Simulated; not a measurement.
# Abstraction of F: C4H5F + C3H6F → C4H5 + C3H6F2

Species: C4H5F `CC#CCF`, singlet; C3H6F `[CH2]CCF`, doublet; C4H5 `[CH2]C#CC`, doublet; C3H6F2 (1,3-difluoropropane) `FCCCF`, singlet. A radical takes F: the energy is the difference in strength between two C–F bonds in different surroundings.

Shapes, held fixed at every level: PBE0-D4/def2-TZVP. Flexible molecules stand in one conformer, not always the lowest. Programs: an electronic-structure code. Electronic energies: no zero-point or thermal term.

| level | kind | ΔE (kJ/mol) | core time (sum over the molecules) |
| --- | --- | --- | --- |
| HF/def2-TZVPP | Hartree–Fock | -63.0 | – |
| PBE-D4/def2-TZVPP | GGA | -71.4 | 32 s |
| B3LYP-D4/def2-TZVPP | global hybrid | -69.1 | 53 s |
| PBE0-D4/def2-TZVPP | global hybrid | -67.2 | 44 s |
| wB97M-V/def2-TZVPP | range-separated hybrid | -63.8 | 1.7 min |
| wB97X-V/def2-TZVPP | range-separated hybrid | -64.5 | 85 s |
| B2PLYP/def2-TZVPP | double hybrid | -61.3 | 52 s |

B2PLYP/def2-TZVPP gives ΔE = -61.3 kJ/mol; the levels span -71.4 to -61.3. The median of the levels is -64.5. No measured value is set beside it here. Spin contamination: C4H5 (⟨S²⟩ up to 0.94). Open shells run unrestricted. Core time is wall time times threads, on shared x86 and Arm servers, and rough.

Timing: 31 timed runs behind this (inputs of 9 to 11 atoms) took 1.9 s to 4.5 min of wall time each (median 6.5 s), on 1 to 4 threads of various Arm Neoverse and Intel Xeon processors (where recorded), plus one NVIDIA H100 GPU for one of the runs. Some hosts and some GPUs were shared with other jobs. The program was a development build.
